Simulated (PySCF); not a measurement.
**Gas-phase XPS of `Clc1cccs1`, computed**

Compound: C₄H₃ClS.
SMILES with atom numbers: `[Cl:1][c:2]1[cH:3][cH:4][cH:5][s:6]1`

Computed with PySCF 2.14.0, delta-SCF UKS SCAN, pcX-2 on the ionised atom, pcseg-1 elsewhere, spin-free X2C. Binding energies are ΔSCF values: E(core-ionised, relaxed orbitals) − E(ground state) at a fixed geometry, referred to the vacuum level.

**Question.** List the computed XPS lines with their assignment.

**Answer.** 
| atom(s) | environment | level | binding energy (eV) | 2p1/2 (eV) | above the level's lowest (eV) | count |
| --- | --- | --- | --- | --- | --- | --- |
| Cl1 | aryl chlorine | Cl 2p3/2 | 206.61 | 208.26 | 0.00 | 1 |
| Cl1 | aryl chlorine | Cl 1s | 2829.24 | – | 0.00 | 1 |
| C2 | aromatic C–Cl carbon | C 1s | 292.14 | – | +1.60 | 1 |
| C3 | aromatic CH carbon | C 1s | 290.54 | – | 0.00 | 1 |
| C4 | aromatic CH carbon | C 1s | 290.60 | – | +0.06 | 1 |
| C5 | aromatic CH next to a ring sulfur | C 1s | 290.80 | – | +0.26 | 1 |
| S6 | thiophene-type sulfur | S 1s | 2478.22 | – | 0.00 | 1 |

Lowest listed C 1s: C3, bonded to 2 C (aromatic in the SMILES) and H. Highest, 1.60 eV above it: C2, bonded to Cl, S (aromatic in the SMILES) and C (aromatic in the SMILES). The widest gap between neighbouring values is 1.34 eV, between 290.80 and 292.14 eV. Summing the Pauling electronegativity differences to the bonded atoms, each weighted by its formal bond order, gives -0.35 for the lowest site and +0.66 for the highest; no listed site has a larger sum than the highest.

**Question.** Give the binding energy of S 1s of S6 in hartree and in kJ/mol.

**Answer.** 2478.22 eV = 91.0729 Eh = 239112 kJ/mol.

Not every level is listed. The 2p values add to the ΔSCF energy of one spin-free hole a correction within the shell (spin–orbit coupling, ligand field). 2p1/2 minus 2p3/2 (ligand field included): Cl 1.65 eV. Isolated species at its GFN2-xTB geometry, gas phase.

Cost: the PySCF run behind this (9 atoms in its input) took 37 s (wall time) on one thread (processor not recorded).
